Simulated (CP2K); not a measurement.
# C2H5NO (n-methylformamide): PBE0/cc-pVDZ

What is the vertical ionisation energy of C2H5NO (n-methylformamide) at PBE0/cc-pVDZ? 

The results are computed with CP2K 2026.2.

### Step 1. Starting point

C2H5NO has 9 atoms, charge 0, and is taken as a singlet. As SMILES, `CNC=O`. The shape is that of a PBE0-D4/def2-TZVP optimisation. This is one conformer, not always the lowest.

Bond lengths: C1–N2 1.441 Å, N2–C3 1.351 Å, C3–O4 1.209 Å, C1–H5 1.093 Å, C1–H6 1.093 Å, C1–H7 1.089 Å, N2–H8 1.005 Å, C3–H9 1.106 Å. Some angles: C1–N2–C3 122.9°, N2–C3–O4 125.5°, C1–N2–H8 119.4°, C3–N2–H8 117.6°, N2–C1–H5 111.3°, N2–C1–H6 111.3°, N2–C1–H7 107.5°, N2–C3–H9 112.0°, O4–C3–H9 122.5°, H5–C1–H6 108.9°.

### Step 2. A single-point energy at PBE0/cc-pVDZ

File job.inp:

```
&FORCE_EVAL
  METHOD QUICKSTEP
  &DFT
    BASIS_SET_FILE_NAME ./cc_pvdz.basis
    POTENTIAL_FILE_NAME POTENTIAL
    ! Quickstep
    &QS
      METHOD GAPW
      EPS_DEFAULT 1.0E-10
    &END QS
    ! plane-wave cutoff in Ry
    &MGRID
      CUTOFF 280
      REL_CUTOFF 50
      NGRIDS 4
    &END MGRID
    &POISSON
      PERIODIC NONE
      POISSON_SOLVER MULTIPOLE
    &END POISSON
    ! self-consistent field
    &SCF
      SCF_GUESS ATOMIC
      EPS_SCF 1.0E-07
      MAX_SCF 80
      ADDED_MOS 10
      &DIAGONALIZATION
        ALGORITHM STANDARD
      &END DIAGONALIZATION
      &MIXING
        METHOD DIRECT_P_MIXING
        ALPHA 0.4
      &END MIXING
    &END SCF
    &XC
      &XC_FUNCTIONAL
        &HYB_GGA_XC_PBEH
        &END HYB_GGA_XC_PBEH
      &END XC_FUNCTIONAL
      ! exact exchange
      &HF
        FRACTION 0.25
        &SCREENING
          EPS_SCHWARZ 1.0E-10
        &END SCREENING
        &MEMORY
          MAX_MEMORY 1050
        &END MEMORY
      &END HF
    &END XC
    ! extra output
    &PRINT
      &MOMENTS
        PERIODIC F
        REFERENCE COM
        MAX_MOMENT 1
      &END MOMENTS
      &MO ON
        ENERGIES T
        OCCUPATION_NUMBERS T
        NDIGITS 6
        &EACH
          QS_SCF 0
        &END EACH
        ADD_LAST NUMERIC
      &END MO
      &LOWDIN ON
      &END LOWDIN
      &HIRSHFELD OFF
      &END HIRSHFELD
    &END PRINT
  &END DFT
  &SUBSYS
    ! vacuum box
    &CELL
      ABC 9.8 9.7 10.6
      PERIODIC NONE
    &END CELL
    &COORD
      C     -0.320000     0.595900    -0.882400
      N     -0.338700    -0.404500     0.154300
      C      0.657300    -0.546900     1.055200
      O      1.660900     0.125800     1.103700
      H     -0.361800     0.139400    -1.874400
      H     -1.155500     1.292800    -0.777800
      H      0.613100     1.148900    -0.787900
      H     -1.123200    -1.028900     0.223800
      H      0.456500    -1.368700     1.768300
    &END COORD
    &TOPOLOGY
      &CENTER_COORDINATES
      &END CENTER_COORDINATES
    &END TOPOLOGY
    &KIND C
      BASIS_SET cc-pVDZ
      POTENTIAL ALL
      LEBEDEV_GRID 194
      RADIAL_GRID 100
    &END KIND
    &KIND N
      BASIS_SET cc-pVDZ
      POTENTIAL ALL
      LEBEDEV_GRID 194
      RADIAL_GRID 100
    &END KIND
    &KIND O
      BASIS_SET cc-pVDZ
      POTENTIAL ALL
      LEBEDEV_GRID 194
      RADIAL_GRID 100
    &END KIND
    &KIND H
      BASIS_SET cc-pVDZ
      POTENTIAL ALL
      LEBEDEV_GRID 194
      RADIAL_GRID 100
    &END KIND
  &END SUBSYS
&END FORCE_EVAL

&GLOBAL
  PROJECT_NAME job
  RUN_TYPE ENERGY
  PRINT_LEVEL MEDIUM
&END GLOBAL
```

The run is started by

```bash
$ OMP_NUM_THREADS=1 cp2k.psmp -i job.inp -o job.out
```

Output:

```text
CP2K| version string:                                       CP2K version 2026.2
[...]
 GLOBAL| Method name                                                        CP2K
[...]
 GLOBAL| Run type                                                         ENERGY
[...]
 DFT| Spin restricted Kohn-Sham (RKS) calculation                            RKS
 DFT| Multiplicity                                                             1
[...]
 DFT| Charge                                                                   0
[...]
 FUNCTIONAL| HYB_GGA_XC_PBEH:
[...]
 QS| Method:                                                                GAPW
[...]
 QS| Density cutoff [a.u.]:                                                140.0
[...]
 QS| Relative density cutoff [a.u.]:                                        25.0
[...]
                             - Atoms:                                          9
[...]
                             - Spherical basis functions:                     81
[...]
 Number of electrons:                                                         32
[...]
     1 P_Mix/Diag. 0.40E+00    5.7     0.83465719      -209.8426785588 -2.10E+02
[...]
    18 DIIS/Diag.  0.35E-07    1.6     0.00000002      -208.9759187029 -2.84E-14
  *** SCF run converged in    18 steps ***
[...]
  Overlap energy of the core charge distribution:               0.00000560747925
  Self energy of the core charge distribution:               -185.98756000350252
  Core Hamiltonian energy:                                    -25.80512352164665
  Hartree energy:                                              63.86597413846408
  Exchange-correlation energy:                                 -9.08913660791504
  Hartree-Fock Exchange energy:                                -6.75224106529614
[...]
                     Mulliken Population Analysis
 #  Atom  Element  Kind  Atomic population                           Net charge
       1     C        1          5.990187                              0.009813
       2     N        2          7.204231                             -0.204231
       3     C        1          5.797282                              0.202718
       4     O        3          8.287738                             -0.287738
       5     H        4          0.946965                              0.053035
       6     H        4          0.946575                              0.053425
       7     H        4          0.926691                              0.073309
       8     H        4          0.902847                              0.097153
       9     H        4          0.997484                              0.002516
 # Total charge                             32.000000                  0.000000
[...]
  Dipole moment [Debye]
    X= -0.3357384E+01 Y= -0.1191141E+01 Z= -0.1269371E+01  Total=      3.7818178
 ENERGY| Total FORCE_EVAL ( QS ) energy [hartree]           -208.975918702882609
[...]
```

Wall time 34 s (1 thread of Intel Xeon Platinum 8488C (Sapphire Rapids), shared host); peak memory 0.63 GiB.

### Step 3. The doublet cation

File molecule.xyz:

```xyz
9

C     -0.320000     0.595900    -0.882400
N     -0.338700    -0.404500     0.154300
C      0.657300    -0.546900     1.055200
O      1.660900     0.125800     1.103700
H     -0.361800     0.139400    -1.874400
H     -1.155500     1.292800    -0.777800
H      0.613100     1.148900    -0.787900
H     -1.123200    -1.028900     0.223800
H      0.456500    -1.368700     1.768300
```

File qs.inp:

```
&FORCE_EVAL
   METHOD Quickstep
   &DFT
      BASIS_SET_FILE_NAME ./cc_pvdz.basis
      POTENTIAL_FILE_NAME POTENTIAL
      CHARGE 1
      MULTIPLICITY 2
      LSD T
      # Quickstep
      &QS
         METHOD GAPW
         EPS_DEFAULT 1.0E-10
      &END QS
      # plane-wave cutoff in Ry
      &MGRID
         CUTOFF 280
         REL_CUTOFF 50
         NGRIDS 4
      &END MGRID
      # cluster boundary conditions
      &POISSON
         PERIODIC NONE
         POISSON_SOLVER MULTIPOLE
      &END POISSON
      &SCF
         SCF_GUESS ATOMIC
         EPS_SCF 1.0E-06
         MAX_SCF 30
         &OT
            MINIMIZER DIIS
            PRECONDITIONER FULL_ALL
         &END OT
         &OUTER_SCF
            EPS_SCF 1.0E-06
            MAX_SCF 10
         &END OUTER_SCF
      &END SCF
      # exchange and correlation
      &XC
         &XC_FUNCTIONAL
            &HYB_GGA_XC_PBEH
            &END HYB_GGA_XC_PBEH
         &END XC_FUNCTIONAL
         &HF
            FRACTION 0.25
            &SCREENING
               EPS_SCHWARZ 1.0E-10
            &END SCREENING
            &MEMORY
               MAX_MEMORY 1050
            &END MEMORY
         &END HF
      &END XC
      # extra output
      &PRINT
         &MOMENTS
            PERIODIC F
            REFERENCE COM
            MAX_MOMENT 1
         &END MOMENTS
         &MO_CUBES
            NLUMO 3
            NHOMO -1
            WRITE_CUBE F
         &END MO_CUBES
         &LOWDIN ON
         &END LOWDIN
         &HIRSHFELD OFF
         &END HIRSHFELD
      &END PRINT
   &END DFT
   &SUBSYS
      # vacuum box
      &CELL
         ABC 9.8 9.7 10.6
         PERIODIC NONE
      &END CELL
      &TOPOLOGY
         COORD_FILE_NAME molecule.xyz
         COORD_FILE_FORMAT XYZ
         &CENTER_COORDINATES
         &END CENTER_COORDINATES
      &END TOPOLOGY
      &KIND C
         BASIS_SET cc-pVDZ
         POTENTIAL ALL
         LEBEDEV_GRID 194
         RADIAL_GRID 100
      &END KIND
      &KIND N
         BASIS_SET cc-pVDZ
         POTENTIAL ALL
         LEBEDEV_GRID 194
         RADIAL_GRID 100
      &END KIND
      &KIND O
         BASIS_SET cc-pVDZ
         POTENTIAL ALL
         LEBEDEV_GRID 194
         RADIAL_GRID 100
      &END KIND
      &KIND H
         BASIS_SET cc-pVDZ
         POTENTIAL ALL
         LEBEDEV_GRID 194
         RADIAL_GRID 100
      &END KIND
   &END SUBSYS
&END FORCE_EVAL

&GLOBAL
   PROJECT qs
   RUN_TYPE ENERGY
   PRINT_LEVEL MEDIUM
&END GLOBAL
```

The run is started by

```bash
$ OMP_NUM_THREADS=1 cp2k.psmp qs.inp > qs.out
```

Output, cut to the lines that bear on the results:

```text
CP2K| version string:                                       CP2K version 2026.2
[...]
 GLOBAL| Method name                                                        CP2K
[...]
 GLOBAL| Run type                                                         ENERGY
[...]
 DFT| Spin unrestricted (spin-polarized) Kohn-Sham calculation               UKS
 DFT| Multiplicity                                                             2
[...]
 DFT| Charge                                                                   1
[...]
 FUNCTIONAL| HYB_GGA_XC_PBEH:
[...]
 QS| Method:                                                                GAPW
[...]
 QS| Density cutoff [a.u.]:                                                140.0
[...]
 QS| Relative density cutoff [a.u.]:                                        25.0
[...]
                             - Atoms:                                          9
[...]
                             - Spherical basis functions:                     81
[...]
 Number of electrons:                                                         16
[...]
     1 OT DIIS     0.15E+00    8.2     0.27080464      -186.4865760086 -1.86E+02
[...]
    24 OT DIIS     0.15E+00    2.8     0.00000053      -208.6224055049 -5.00E-08
  *** SCF run converged in    24 steps ***
[...]
  Overlap energy of the core charge distribution:               0.00000560747925
  Self energy of the core charge distribution:               -185.98756000350252
  Core Hamiltonian energy:                                    -26.22415886306302
  Hartree energy:                                              64.28037845063299
  Exchange-correlation energy:                                 -8.81208703414982
  Hartree-Fock Exchange energy:                                -6.66816565176351
[...]
                     Mulliken Population Analysis
 #  Atom  Element  Kind  Atomic population (alpha,beta) Net charge  Spin moment
       1     C        1         3.004865     3.008535    -0.013400    -0.003669
       2     N        2         3.808676     3.193383    -0.002060     0.615293
       3     C        1         2.763831     2.970128     0.266041    -0.206297
       4     O        3         4.261312     3.766111    -0.027423     0.495201
[...]
  Dipole moment [Debye]
    X= -0.4044912E+01 Y= -0.1455076E+01 Z= -0.1452134E+01  Total=      4.5373173
[...]
 HOMO - LUMO gap [eV] :    2.735989
 ENERGY| Total FORCE_EVAL ( QS ) energy [hartree]           -208.622405504921744
[...]
```

Wall time 3 min (1 thread of Intel Xeon Platinum 8488C (Sapphire Rapids), shared host); peak memory 0.74 GiB.

### Step 4. Outcome

Level: PBE0/cc-pVDZ.

| quantity | value |
| --- | --- |
| singlet C2H5NO: total energy | -208.97592 Eh |
| singlet C2H5NO: dipole moment | 3.78 D |
| singlet C2H5NO: HOMO energy | -7.13 eV |
| singlet C2H5NO: LUMO energy | 1.18 eV |
| singlet C2H5NO: HOMO–LUMO gap | 8.31 eV |
| doublet cation: total energy | -208.62241 Eh |
| doublet cation: HOMO energy (highest over α and β) | -14.75 eV |
| doublet cation: LUMO energy (lowest over α and β) | -12.01 eV |
| doublet cation: ⟨S²⟩ | 0.786 |
| vertical ionisation energy (to the doublet cation) | 9.620 eV |

In words: The vertical ionisation energy comes to 9.62 eV (222 kcal/mol). The negative HOMO energy of the first species, 7.13 eV, lies 2.49 eV below that difference. Mulliken charges (singlet C2H5NO) run from -0.29 on O4 to +0.20 on C3. Mulliken charges (doublet cation) run from -0.03 on O4 to +0.27 on C3; they depend strongly on the basis.
